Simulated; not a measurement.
System: 1T (CdI2-type) VSe2 (undistorted form, which takes a superstructure on cooling). Method: PBEsol (plane waves, PAW).

Rigid layers of the crystal as relaxed at this level are moved apart or together:

```tsv
run	k mesh	layer repeat (Å)	energy against free layers (meV/Å²)	gap on the mesh (eV)
1	12×12×6	5.8	-4.70	0.000
2	12×12×6	5.95	-6.79	0.000
3	12×12×6	6.1	-7.65	0.000
4	12×12×6	6.3	-7.51	0.000
5	12×12×6	6.6	-6.11	0.000
6	12×12×6	7.1	-3.32	0.000
7	12×12×4	8.1	-0.65	0.000
8	12×12×4	10.1	-0.03	0.000
```

The lowest energy of these points lies at a layer repeat of 6.10 Å.

Spin–orbit coupling is not included. The runs are not spin-polarised, though functionals of this kind can make free, undistorted VSe2 layers ferromagnetic, which would weaken the binding.

Note: the cell comes from a level without a dispersion term, which matters for the spacing of layers, chains or molecules.

The program is a first-principles code.
